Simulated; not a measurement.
in.yaml

```yaml
crystal:
  periodic: [false, false, false]
  atoms:
    - {symbol: N, position_ang: [0.000000, 0.000000, 0.000000]}
    - {symbol: As, position_ang: [0.000000, 0.000000, 1.603400]}
basis:
  gaussian: {orbitals: cc-pVDZ}
total_charge: 1
magnetization: {spin_polarized: true, initial_magnetization: 1}
correlation: {method: bccd, electrons: all}
output: {forces: true}
```

```sh
$ dft run in.yaml --threads 1 --pin off --events-out ev --progress --plain --max-ram 2393MiB
```

Log:

```
465 factors; integrals over basis functions are off by at most 7.2e-4 eV
mean field evaluation 1: about -62251.8610 eV, gradient 4.7e1 eV
mean field evaluation 2: about -62251.8634 eV, gradient 4.7e1 eV
mean field evaluation 4: about -62263.9054 eV, gradient 4.8e0 eV
mean field evaluation 8: about -62264.6395 eV, gradient 1.7e0 eV
mean field evaluation 16: about -62265.4205 eV, gradient 7.9e-5 eV
mean field evaluation 32: about -62265.4210 eV, gradient 1.3e-6 eV
mean field evaluation 64: about -62264.4978 eV, gradient 1.4e0 eV
mean field evaluation 96: about -62265.1264 eV, gradient 9.6e-5 eV
mean field evaluation 128: about -62265.3385 eV, gradient 2.3e0 eV
mean field evaluation 160: about -62263.4052 eV, gradient 8.8e0 eV
...
mean field -62265.42095444 eV, -2288.2120150574 hartree, gradient 7.1e-6 eV, S^2 1.715080; 14 other end points of the search recorded, 0 dependent functions left out
determinant -62265.42095444 eV, -2288.2120150574 hartree, with singles and doubles -62272.34938557 eV, -2288.4666302052 hartree
determinant -62265.12643488 eV, -2288.2011916632 hartree, with singles and doubles -62271.99703041 eV, -2288.4536813918 hartree
determinant -62264.78731212 eV, -2288.1887291316 hartree, with singles and doubles -62271.97965229 eV, -2288.4530427578 hartree
determinant -62265.42095444 eV, -2288.2120150574 hartree, with singles and doubles -62272.38438180 eV, -2288.4679162932 hartree
determinant -62265.12643488 eV, -2288.2011916632 hartree, with singles and doubles -62272.01332512 eV, -2288.4542802116 hartree
determinant -62264.78731212 eV, -2288.1887291316 hartree, with singles and doubles -62271.99169316 eV, -2288.4534852515 hartree
reference -62265.42095444 eV, -2288.2120150574 hartree; 20, 19 occupied and 21, 22 virtual orbitals, 465 factors
second order -5.46138982 eV of doubles, -0.00000000 eV of singles
...
cycle   9  -6.89206738 eV  change   -6.8e-6 eV  update   5.0e-4
cycle  10  -6.89227109 eV  change   -2.0e-4 eV  update   2.4e-4
cycle  11  -6.89213156 eV  change    1.4e-4 eV  update   1.0e-4
cycle  12  -6.89225067 eV  change   -1.2e-4 eV  update   4.8e-5
cycle  13  -6.89228151 eV  change   -3.1e-5 eV  update   2.6e-5
cycle  14  -6.89227505 eV  change    6.5e-6 eV  update   1.4e-5
cycle  15  -6.89230509 eV  change   -3.0e-5 eV  update   7.1e-6
cycle  16  -6.89230386 eV  change    1.2e-6 eV  update   2.5e-6
cycle  17  -6.89230916 eV  change   -5.3e-6 eV  update   1.1e-6
cycle  18  -6.89230955 eV  change   -3.9e-7 eV  update   4.1e-7
WARN: the results are in doubt because among natural orbitals full CI differs from the method by -0.227 eV
the calculation of the forces begins
Total energy: -62272.31326398 eV, -2288.4653027614 hartree
Atom 0 at     0.000000     0.000000     0.000000 Å, force    -0.000000     0.000000    -1.230895 eV/Å
Atom 1 at     0.000000     0.000000     1.603400 Å, force    -0.000000    -0.000000     1.230895 eV/Å
Dipole moment:     0.000000     0.000000     0.255383 e Å
In doubt: among natural orbitals full CI differs from the method by -0.227 eV
```

Forces (eV/Å):
```
N    0.000  0.000 -1.231
As   0.000  0.000  1.231
```

The singles that turn the determinant into the Brueckner one have T1 = 0.074.

Ran on 1 thread of Arm Neoverse V1, shared host: 46 s wall, 0.3 GiB peak host memory.
